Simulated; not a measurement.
Reactions of C₃H₄ClF, SMILES `C=CC(F)Cl`.

Computed with an electronic-structure code on PBE0-D4/def2-TZVP structures; ΔE is electronic, products minus reactants. CBS: MP2 limit from def2 TZ/QZ plus the TZ coupled-cluster correction, frozen cores. This one scheme is used for every species. DFT in def2-TZVPP. One conformer a species, not always the lowest.

```tsv
reaction	CCSD(T)/CBS(def2) (eV)
`C=CC(F)Cl` + `C=S` → `FC(Cl)C=S` + `C=C`	-0.01
`C=CC(F)Cl` + `COCO` → `C=COCOC` + `FCCl`	?
`C=CC(F)Cl` + H₂ → `FCCl` + `C=C`	-0.38
`C=CC(F)Cl` + CH₃OH → `C=CC(Cl)OC` + H–F	-0.34
`C=CC(F)Cl` + `[AlH3]` → `C=[CH][AlH2]` + `FCCl`	-0.30
`C=CC(F)Cl` + H₂O → `C=CC(O)F` + HCl	?
```

Task: Fill in the missing values. (An estimate is asked.)

Result: the program gave: `C=CC(F)Cl` + `COCO` → `C=COCOC` + `FCCl`: +0.38 eV; `C=CC(F)Cl` + H₂O → `C=CC(O)F` + HCl: -0.10 eV.

Largest T1 diagnostic: 0.016, for `C=S`.

Wall times of runs on species here: PBE0-D4/def2-TZVP vibrational analysis (12 runs), 0.15 s to 2.5 min each. They ran on 2 to 4 threads of various AMD EPYC and Arm Neoverse processors (where recorded). Some shared hosts; development build.
